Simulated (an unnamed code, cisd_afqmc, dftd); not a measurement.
Reaction: CH4O (SMILES CO) → CH3O (SMILES [CH2]O, doublet) + H (doublet) (the C-H bond breaks)
Each species at its own B3LYP-D3(BJ)/def2-TZVP minimum (unnamed code).

Property: bond dissociation energy (enthalpy at 298 K, B3LYP-D3(BJ) rigid-rotor harmonic-oscillator terms), in kJ/mol. UHF or UKS for unpaired electrons; spin-orbit terms are left out. Cores are frozen in correlated methods. Rows without X2C or -DK are non-relativistic. AFQMC is phaseless with a CISD trial state; ± is one standard error, without the phaseless bias. Outlying blocks are dropped, and bars are widened where a walk drifts. Over all cases where full CI ran beside it in this data, AFQMC minus full CI had a median of +0.1 mEh and passed +0.4 mEh in a tenth of the cases. CBS(X,Y): correlation extrapolated as X^-3, Hartree-Fock from the larger set (Q,5: extrapolated as (X+1)exp(-9√X)). A bracket is a step between two methods taken in the basis named. The functionals are non-relativistic, so their misses hold any scalar relativity. Double hybrids freeze cores in their MP2 part. 'core' is core correlation in cc-pwCVTZ, 'X2C' scalar relativity in cc-pVTZ-DK, both at CCSD(T). For partners of very few electrons the exact lower level stands in for a higher one.

From measured enthalpies of formation at 298 K: 96.2 kcal/mol (Active Thermochemical Tables 1.112 (ions: stationary electron), as tabulated in the package chemicals). The calculations leave out spin-orbit terms.

```csv
level,program,bond dissociation energy (kJ/mol),error against that value
"HF/CBS(cc-pVQZ,cc-pV5Z)",unnamed code,302.3,-100.3
r2SCANh-D4/def2-TZVPD,unnamed code + dftd4,379.2,-23.4
wB97X-V/def2-TZVPD,unnamed code,395.8,-6.8
wB97M-V/def2-TZVPD,unnamed code,397.7,-4.9
B2PLYP/def2-TZVPD,unnamed code,390.3,-12.3
B2GP-PLYP-D4/def2-TZVPD,unnamed code + dftd4,391.4,-11.2
B2GP-PLYP/def2-TZVPD,unnamed code,391.1,-11.5
"MP2/CBS(cc-pVQZ,cc-pV5Z)",unnamed code,402.6,0.0
CCSD/cc-pV5Z,unnamed code,399.7,-2.9
"CCSD/CBS(cc-pVTZ,cc-pVQZ)",unnamed code,401.6,-1.0
"CCSD/CBS(cc-pVQZ,cc-pV5Z)",unnamed code,400.6,-2.0
CCSDT(Q)/cc-pVDZ,unnamed code,381.4,-21.2
AFQMC/CISD/cc-pVDZ,cisd_afqmc,381.6 ± 0.4,-21.0
AFQMC/CISD/cc-pVTZ,cisd_afqmc,395.8 ± 0.9,-6.8
"CCSD(T)/CBS(cc-pVQZ,cc-pV5Z) + [AFQMC/CISD - CCSD(T)]/cc-pVDZ + core + X2C",unnamed code + cisd_afqmc,402.9 ± 0.4,0.3
"CCSD(T)/CBS(cc-pVQZ,cc-pV5Z) + [AFQMC/CISD - CCSD(T)]/cc-pVTZ + core + X2C",unnamed code + cisd_afqmc,401.3 ± 0.9,-1.3
"CCSD(T)/CBS(cc-pVQZ,cc-pV5Z) + [CCSDT(Q) - CCSD(T)]/cc-pVDZ + core + X2C",unnamed code,402.7,0.1
```
